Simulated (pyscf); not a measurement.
Elementary routes open to `[F][SiH]([F])[F]` + `[NH3]` in the gas phase (singlet surface):
A. `[NH2][Si]([F])([F])[F]` + `[H][H]` (H–Si, H–N broken; N–Si, H–H formed)
B. `[FH]` + `[NH2][SiH]([F])[F]` (F–Si, H–N broken; F–H, N–Si formed)

Structures and frequencies: ωB97X-D3(BJ)/def2-SVP in PySCF.

**Question.** Rank the routes by free-energy barrier at 1200 K, lowest first, for ωB97M-D3(BJ)/def2-TZVP energies (ideal gas, 1 atm, RRHO with modes under 100 cm⁻¹ raised to 100, one conformer, R ln 2 for chiral ones without a mode under 150 cm⁻¹).

**Answer.** B (2.85 eV), A (3.15 eV)

Route B is the fastest of these, ahead of the next by 0.30 eV. The most stable products are those of A (ΔG = -0.72 eV), whose barrier is 0.30 eV higher: the kinetic and the thermodynamic product differ. At 298 K B is still the fastest. A: On the reactant side the descent ends in an adduct with a N–Si contact (not fully relaxed), 0.12 eV over the separated species and 1.45 eV under the saddle at ωB97X-D3(BJ)/def2-TZVP. B: On the reactant side the descent ends in an adduct with a N–Si contact, 0.33 eV under the separated species and 1.39 eV under the saddle at ωB97X-D3(BJ)/def2-TZVP. On the product side the descent ends in a complex, 0.33 eV under the separated species and 0.56 eV under the saddle at ωB97X-D3(BJ)/def2-TZVP. Only these routes are compared; each barrier is that of the saddle found, and lower ones may exist.
